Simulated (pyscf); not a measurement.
Single points on ωB97X-D3(BJ)/def2-SVP structures (PySCF, gas phase).

Task: Estimate by transition-state theory the rate constant of GeH₃• + CH₄ -> GeH₂ [singlet] + H₂ + CH₃• (doublet surface; Ge–H, C–H broken, H–H formed) at 900 K, with ωB97M-D3(BJ)/def2-TZVP energies (ideal gas, 1 atm, RRHO with modes under 100 cm⁻¹ raised to 100, one conformer, R ln 2 for chiral ones without a mode under 150 cm⁻¹; no tunnelling).

Result: The electronic barrier is 67.2 kcal/mol and the thermal terms add +12.0, so ΔG‡ = 79.2 kcal/mol. With k_BT/h = 1.88e+13 s⁻¹ and RT = 1.788 kcal/mol, and a volume of 1.23e-19 cm³ per molecule at 1 atm, k = 1.3e-25 cm³ molecule⁻¹ s⁻¹. Wigner's tunnelling factor for 865i cm⁻¹ would be 1.08. A shift of 1 kcal/mol in the barrier changes k by a factor 1.7. On the product side the descent ends in a complex, 7.9 kcal/mol under the separated species and 7.0 kcal/mol under the saddle at ωB97X-D3(BJ)/def2-TZVP. This saddle turned up in a search for another step; its sides and bond changes are read from the two ends of the descent. The same reactants have a lower exit, to GeH₄ + CH₃• (barrier +28.6 kcal/mol at ωB97M-D3(BJ)/def2-TZVP, against +67.2 kcal/mol here). This is the saddle that the search found; another between the same sides may lie lower. Elements up to Kr have no core potential and no relativistic terms here.
